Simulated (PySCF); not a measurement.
Species: C5H7N.
Numbering: `[H]/[N:2]=[CH:3]\[C@:4]12[CH2:5][C@H:6]1[CH2:7]2` (hydrogens: H1 on N2; H8 on C3; H9, H10 on C5; H11 on C6; H12, H13 on C7)

The same species was optimised twice, with GFN2-xTB and with PBE0-D3(BJ)/def2-SVP (PySCF), and the same property calculations (PySCF, gas phase) were run on both structures.

```tsv
coordinate	GFN2-xTB	PBE0-D3(BJ)/def2-SVP	change
C3–C4 (Å)	1.441	1.461	+0.020
C4–C6 (Å)	1.511	1.497	-0.014
C4–C7 (Å)	1.505	1.495	-0.010
N2=C3 (Å)	1.262	1.271	+0.009
C4–C5 (Å)	1.507	1.500	-0.007
C5–C6 (Å)	1.486	1.483	-0.003
C6–C7 (Å)	1.490	1.490	0.000
C3–C4–C6 (°)	133.6	129.2	-4.4
C5–C4–C7 (°)	95.8	98.2	+2.4
C3–C4–C7 (°)	132.1	130.1	-2.0
C5–C6–C7 (°)	97.4	99.1	+1.7
C3–C4–C5 (°)	131.4	129.7	-1.7
N2–C3–C4 (°)	128.3	127.5	-0.8
C6–C4–C7 (°)	59.2	59.7	+0.5
C4–C7–C6 (°)	60.6	60.2	-0.4
N2–C3–C4–C5 (°)	-179	-175	+4
```

Rotational constants: A = 8208, B = 2934, C = 2453 MHz (GFN2-xTB) against A = 8122, B = 2956, C = 2465 MHz (PBE0-D3(BJ)/def2-SVP). Point groups within 0.08 Å: C1 and C1. Atoms that the bonding makes alike are paired by their places after alignment.

On the GFN2-xTB structure: lowest singlet, TDDFT (eV) 5.02 [B3LYP/def2-SVPD]; lowest triplet, Tamm–Dancoff (eV) 4.22 [B3LYP/def2-SVPD]; isotropic polarisability (au) 64.8 [B3LYP/def2-SVPD]; HOMO (eV) -6.98 [B3LYP/def2-SVPD]; LUMO (eV) -0.67 [B3LYP/def2-SVPD]; dipole (D) 2.75 [B3LYP/def2-SVPD]; HOMO (eV) -7.15 [PBE0/pcSseg-1]; LUMO (eV) -0.27 [PBE0/pcSseg-1]; dipole (D) 2.63 [PBE0/pcSseg-1]; GIAO shielding of N2 (ppm) -88.3 [PBE0/pcSseg-1]; GIAO shielding of C3 (ppm) 14.0 [PBE0/pcSseg-1]; GIAO shielding of C4 (ppm) 171.3 [PBE0/pcSseg-1]; GIAO shielding of C5/C7 (mean) (ppm) 153.7 [PBE0/pcSseg-1]; GIAO shielding of C6 (ppm) 167.3 [PBE0/pcSseg-1].

Problem. What do these properties become on the PBE0-D3(BJ)/def2-SVP structure?

Solution. 
```csv
property,level,on GFN2-xTB,on PBE0-D3(BJ)/def2-SVP,change
"lowest singlet, TDDFT (eV)",B3LYP/def2-SVPD,5.02,5.23,+0.21
"lowest triplet, Tamm–Dancoff (eV)",B3LYP/def2-SVPD,4.22,4.36,+0.14
isotropic polarisability (au),B3LYP/def2-SVPD,64.8,65.1,+0.3
HOMO (eV),B3LYP/def2-SVPD,-6.98,-7.04,-0.06
LUMO (eV),B3LYP/def2-SVPD,-0.67,-0.63,+0.04
dipole (D),B3LYP/def2-SVPD,2.75,2.73,-0.02
"energy, GFN2-xTB geometry as zero (kcal/mol)",B3LYP/def2-SVPD,0.0,-1.6,-1.6
HOMO (eV),PBE0/pcSseg-1,-7.15,-7.20,-0.05
LUMO (eV),PBE0/pcSseg-1,-0.27,-0.23,+0.04
dipole (D),PBE0/pcSseg-1,2.63,2.59,-0.04
"energy, GFN2-xTB geometry as zero (kcal/mol)",PBE0/pcSseg-1,0.0,-1.4,-1.4
GIAO shielding of N2 (ppm),PBE0/pcSseg-1,-88.3,-86.8,+1.5
GIAO shielding of C3 (ppm),PBE0/pcSseg-1,14.0,8.6,-5.4
GIAO shielding of C4 (ppm),PBE0/pcSseg-1,171.3,167.5,-3.8
GIAO shielding of C5/C7 (mean) (ppm),PBE0/pcSseg-1,153.7,151.5,-2.2
GIAO shielding of C6 (ppm),PBE0/pcSseg-1,167.3,170.4,+3.1
```

The heavy atoms differ by 0.033 Å rms after alignment. Among bonds between heavy atoms C3–C4 changes most (+0.020 Å). Changes are differences of the printed values. Neither structure is proved a minimum here.

Conformer computed: `[H]/[N:2]=[CH:3]\[C@:4]12[CH2:5][C@H:6]1[CH2:7]2`: N2–C3–C4–C5 -175°.

Wall time of the runs with 13 atoms in the input: PBE0/pcSseg-1 NMR shielding (2 runs), 9.5 to 12 s each; TDDFT B3LYP/def2-SVPD (2 runs), 19 to 58 s each; PBE0-D3(BJ)/def2-SVP geometry optimisation, 53 s. They ran on one thread (processor not recorded). Each time covers all that its run computed.
